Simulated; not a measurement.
Born–Oppenheimer molecular dynamics of BH$_{8}$NSi (11 atoms, charge 0, multiplicity 1). It starts at the highest image of a converged band. Of that band: The profile has 2 maxima (images 1, 6) with wells between them (image 3): this band takes more than one step, which may be the mechanism or a detour left from its start path. Neighbouring images differ by up to 2.0 eV, so the band resolves the path poorly. A vibrational analysis at the climbing image gives one clearly imaginary mode, 1825i cm⁻¹: a first-order saddle point.

All numbers below come from an electronic-structure code, RHF/cc-pVDZ.

```yaml
ensemble: NVE (velocity Verlet)
time_step: 0.5 fs
steps_asked: 200
starting_velocities_drawn_for: 100 K
seed: 2521
```

First frame:

```xyz
11
Properties=species:S:1:pos:R:3
B -0.034 -0.244 0.265
H -1.127 0.150 1.004
H 0.848 0.478 0.646
H -0.403 -0.199 -0.876
N 0.036 -1.724 0.884
H -0.369 -2.421 0.285
Si 1.364 -2.251 1.915
H 1.102 -3.654 2.330
H 2.673 -2.189 1.214
H 1.409 -1.367 3.106
H -0.873 -0.794 1.235
```

(1) What does the run give?

(2) What happens to the structure?

(3) How do temperature and energy run in time?

Results:

(1) The run went to its last step.

| Property | Result |
| --- | --- |
| steps done | 200 |
| time covered | 100 fs |
| mean temperature over the second half | 657 K |
| spread of the potential energy over the second half | 13.1 meV per atom |
| mean potential energy of the second half above the start | -59.0 meV per atom |

The conserved energy stayed within 0.69 meV per atom of its start (net change 0.061 meV per atom), so the integration is sound. The kinetic energy rose, since the run started high on the potential surface and went downhill. It ends in pieces (BH3 + H5NSi), so much of that is their flight and rotation, not heat. A run of 0.1 ps of so small a system gives no equilibrium averages. The orbitals stay closed-shell, which can raise the energy where a bond breaks towards radicals; this wasn't checked here.

(2) Between its relaxed ends the band would form H2–H11 and break B1–H2, N5–H11. These pairs go: H2–H11 1.00 → 3.43 Å, B1–H2 1.38 → 1.18 Å, N5–H11 1.35 → 1.08 Å. In the last frame they stand as before the step (other bonds may differ from the relaxed reactants and products). Also parted: B1–N5 1.61 → 3.08 Å, B1–H11 1.40 → 3.12 Å. It ends as BH3 + H5NSi. Pairs count as bonded within 1.25 times the sum of covalent radii (0.12 Å more for H–H). Another seed would give other details.

(3) 
| time (fs) | T (K) | potential energy less start (eV) | conserved less start (meV/atom) |
| --- | --- | --- | --- |
| 0 | 100 | 0.000 | 0.00 |
| 5 | 56 | 0.052 | 0.06 |
| 10 | 454 | -0.411 | 0.06 |
| 15 | 1388 | -1.504 | -0.54 |
| 20 | 1163 | -1.240 | -0.26 |
| 25 | 958 | -1.003 | -0.48 |
| 30 | 1076 | -1.140 | -0.43 |
| 35 | 724 | -0.728 | -0.15 |
| 40 | 614 | -0.602 | -0.35 |
| 45 | 790 | -0.803 | 0.03 |
| 50 | 736 | -0.739 | 0.17 |
| 55 | 612 | -0.595 | 0.06 |
| 60 | 674 | -0.667 | 0.06 |
| 65 | 724 | -0.725 | 0.01 |
| 70 | 560 | -0.538 | -0.32 |
| 75 | 641 | -0.632 | -0.31 |
| 80 | 646 | -0.637 | -0.16 |
| 85 | 928 | -0.967 | -0.39 |
| 90 | 544 | -0.517 | -0.01 |
| 95 | 630 | -0.617 | -0.10 |
| 100 | 475 | -0.436 | 0.06 |

The run took 4.6 min on 1 thread of Arm Neoverse V1, with other jobs on the host, peak memory 0.14 GiB.
